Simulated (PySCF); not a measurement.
Gas-phase reaction: 4 C2H3 (vinyl) ⇌ C3H6 (cyclic) + C5H6 (cyclopentadiene)

Computed with PySCF and rigid-rotor harmonic-oscillator thermochemistry at 1 bar. The comparison is the NASA 1993 polynomial table, which mixes measured and estimated data. † marks an energy on the PBE0/def2-TZVP geometry and frequencies; other levels use their own. 6-31G* has spherical d functions here. Open shells (unrestricted): C2H3 (vinyl) (multiplicity 2); the rest are closed-shell singlets. B3LYP is the form with VWN-RPA correlation. The harmonic model lacks anharmonicity and excited electronic states, which grow with temperature; levels with a mode under 35 cm⁻¹ are left out. The table's entry may be an old estimate for C2H3 (vinyl), C5H6 (cyclopentadiene) (not checked at source).

| level | ΔH°(298 K), kJ | minus table | ΔG°(1800 K), kJ |
|---|---|---|---|
| table | -1011.4 | - | -240.2 |
| B3LYP/6-31G* | -975.9 | 35.5 | -195.9 |
| B3LYP/def2-TZVP† | -921.5 | 89.9 | -141.9 |
| M06-2X/def2-TZVP† | -1008.1 | 3.3 | -228.5 |
| PBE0/def2-QZVP† | -1005.3 | 6.1 | -225.6 |
| PBE0/def2-TZVP | -1007.5 | 3.9 | -227.8 |
| r2SCAN/def2-TZVP† | -946.4 | 65.0 | -166.7 |
| LDA/def2-TZVP† | -1185.6 | -174.2 | -405.9 |
| ωB97X-V/def2-TZVP† | -1031.4 | -20.0 | -251.7 |
